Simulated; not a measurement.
Cost and result for the atomization energy of `CC(=S)C(C)F` (13 atoms, 12 bonds).

Cartesian coordinates in Å:
```
C 0.543 -1.494 -0.862
C 0.319 -0.026 -0.888
S -0.008 0.820 -2.227
C 0.374 0.681 0.444
C -1.011 0.974 0.980
F 1.050 -0.104 1.373
H -0.112 -1.967 -0.123
H 0.382 -1.930 -1.845
H 1.564 -1.701 -0.524
H 0.946 1.606 0.332
H -0.928 1.441 1.962
H -1.531 1.650 0.302
H -1.589 0.052 1.076
```

Charge 0, multiplicity 1. The structure was optimised at the PBE0-D4/def2-TZVP level. It is one conformer, not always the lowest. Program: an electronic-structure code. All runs use 2 threads of an AMD EPYC 7R13 on a shared host and a share of an NVIDIA H100 80 GB. Times are those of one run each, without the atoms' runs, and a repeat can differ threefold. Electronic energies, without spin–orbit coupling; frozen cores. CCSD(T)/CBS adds CCSD(T) − MP2 in def2-TZVPP to the MP2 limit, and its time is that of the two runs behind it. T1 = 0.014; the RHF reference is unstable towards UHF. B3LYP takes the VWN-RPA correlation (the form of Gaussian; ORCA's B3LYP/G).

CCSD(T)/CBS is a level of theory with its own doubt, some kJ/mol a heavy atom from the limit and from the frozen cores, so smaller differences don't rank the functionals.

```tsv
level	functions	wall time
PBE-D4/def2-TZVPP (with forces)	295	2.2 s
r2SCAN-D4/def2-TZVPP (with forces)	295	2.3 s
PBE0-D4/def2-TZVPP	295	2.7 s
B2PLYP/def2-TZVPP	295	3.7 s
B3LYP-D4/def2-TZVPP (with forces)	295	4.3 s
ωB97X-V/def2-TZVPP	295	6 s
ωB97M-V/def2-TZVPP (with forces)	295	6.5 s
CCSD(T)/def2-TZVPP	295	8.5 s
MP2/def2-QZVPP	565	9 s
CCSD(T)/CBS(def2)	–	18 s
```

**Question.** What atomization energy does each give, and how far from CCSD(T)/CBS? (Estimate.)

**Answer.** Computed: 
```csv
level,atomization (kcal/mol),difference from CCSD(T)/CBS,per bond
PBE-D4/def2-TZVPP (with forces),1264.8,35.6,3.0
r2SCAN-D4/def2-TZVPP (with forces),1236.1,6.9,0.6
PBE0-D4/def2-TZVPP,1240.5,11.3,0.9
B2PLYP/def2-TZVPP,1217.3,-11.9,-1.0
B3LYP-D4/def2-TZVPP (with forces),1229.4,0.2,0.0
ωB97X-V/def2-TZVPP,1232.1,2.9,0.2
ωB97M-V/def2-TZVPP (with forces),1234.8,5.6,0.5
CCSD(T)/def2-TZVPP,1199.4,-29.8,-2.5
MP2/def2-QZVPP,1239.6,10.4,0.9
CCSD(T)/CBS(def2),1229.2,0.0,0.0
```

The D4 term adds +10.9 kcal/mol with B3LYP and +5.8 kcal/mol with PBE0; it sums over pairs of atoms, weighted by their polarisabilities, and B3LYP, whose exchange is more repulsive, gets the larger term. In def2-TZVPP, CCSD(T) changes the Hartree–Fock value by +301.8 kcal/mol (the triples alone add +20.6 kcal/mol) and MP2 changes it by +324.5 kcal/mol; breaking electron pairs costs correlation energy, which Hartree–Fock lacks. From PBE to PBE0 (25 % exact exchange), in def2-TZVPP and without D4, the atomization energy moves by −23.3 kcal/mol: exact exchange takes away binding that semilocal exchange gives to molecules.
